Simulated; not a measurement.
Worked energetics: Si(100) with buckled dimers

Periodic model of Si(100) with buckled dimers, 5 layers (cell 7.7 x 15.3 Å; k mesh 2x1x1). Level of theory: PBE-D3(BJ) (plane waves to 420 eV, PAW). The slab states were run without spin polarisation. Static barriers from climbing-image NEB or a saddle search; ends from one prepared geometry each; cell and mesh not converged. The saddle order is not shown.

Elementary step: CO2 binds by two atoms to two surface sites (intradimer).

Total energies of the cell in eV (only differences have meaning):

| state | energy (eV) |
|---|---|
| slab before CO2 arrives | -25684.635 |
| free CO2 in a box | -1384.856 |
| start | -27069.713 |
| top of the barrier | -27069.498 |
| end | -27070.473 |

Q: Work out the barrier, the reaction energy, the back barrier, the adsorption energy, whether reaction or desorption wins, the rate at 773 K and the temperature at which it reaches one per second, for an assumed prefactor of 1e13 per second.

A: Barrier = -27069.498 - (-27069.713) = 0.21 eV. Reaction energy = -27070.473 - (-27069.713) = -0.76 eV. Back barrier = -27069.498 - (-27070.473) = 0.98 eV.
Adsorption energy = -27069.713 - (-25684.635) - (-1384.856) = -0.22 eV. Against the free CO2 and the slab the top lies at adsorption energy + barrier = -0.01 eV, about level with the separated reactants.
With equal prefactors, reaction over desorption at 773 K = exp((0.22 - 0.21) / 0.0666) = about 10^0.1; desorption usually has the larger prefactor, which lowers this ratio.
With an assumed prefactor of 1e13 per second, the rate at 773 K (kT = 0.0666 eV) is 1e13 x exp(-0.21 / 0.0666) = about 10^11.6 per second, and it reaches one per second at T = 0.21 / (8.617e-5 x ln 1e13) = about 80 K.
